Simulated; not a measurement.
Coupled-cluster diagnostics for the cluster Li2N (the lowest doublet isomer of a short search).

Geometry of the doublet (PBE0-D4/def2-TZVP):

Cartesian coordinates in Å:
```
Li -1.5238 0.6626 -0.5472
Li 1.5228 -0.6616 0.5510
N 0.0010 -0.0010 -0.0038
```

Correlated methods freeze 1 core orbital; core or outer-core shells of Li are correlated, in sets that lack core-valence functions. In CCSD on the charge 0 doublet the largest single amplitude is 0.20, so its Hartree–Fock determinant may place the open shell otherwise than the density functionals do. At PBE0-D4/def2-TZVP a triplet of charge 1 lies 2.15 eV below the restricted singlet at the same geometry. At PBE0-D4/def2-TZVPD a triplet of charge -1 lies 0.70 eV below the restricted singlet at the same geometry. The structure comes from a short search, and lower isomers may exist.

Geometry of the charge 0 quartet (PBE0-D4/def2-TZVP):

```csv
atom,x (Å),y (Å),z (Å)
Li1,1.291,1.374,0.278
Li2,-1.291,-1.374,-0.276
N3,0.000,0.001,-0.002
```

**Question.** Estimate the CCSD(T) correlation energy, the shares of MP2 and (T), T1 and the reference's ⟨S²⟩ for: charge 0, doublet, own geometry in def2-TZVPP; charge 0, doublet, own geometry in def2-TZVPD; charge 0, quartet, own geometry in def2-TZVPP; charge 1, singlet, vertical in def2-TZVPP; charge -1, singlet, vertical in def2-TZVPD; and the rough time on 4 threads of Arm Neoverse V2 on a shared host.

**Answer.** 
```csv
state,basis,correlation (eV),MP2 share (%),(T) share (%),T1,⟨S²⟩ (pure),wall time,remarks
"charge 0, doublet, own geometry",def2-TZVPP,-7.884,88.6,3.2,0.045,0.90 (0.75),1.2 s,spin-contaminated (⟨S²⟩ 0.90)
"charge 0, doublet, own geometry",def2-TZVPD,-7.901,85.4,3.3,0.074,1.08 (0.75),1.4 s,"large T1 (0.074), spin-contaminated (⟨S²⟩ 1.08)"
"charge 0, quartet, own geometry",def2-TZVPP,-6.467,86.5,2.2,0.014,3.76 (3.75),1.4 s,flagged by the program
"charge 1, singlet, vertical",def2-TZVPP,-7.116,83.6,3.1,0.006,0.00 (0.00),0.8 s,restricted SCF unstable
"charge -1, singlet, vertical",def2-TZVPD,-10.391,84.1,7.6,0.185,0.00 (0.00),2.3 s,"HOMO above zero, flagged by the program, large T1 (0.185), restricted SCF unstable"
```
Customary marks for T1 are 0.02 (closed shells), 0.045 (open shells) and about 0.05 (3d metals). T1 exceeds 0.02 in 3 of 5 rows and 0.045 in 2; the higher it lies, the less the single-reference result can be trusted.
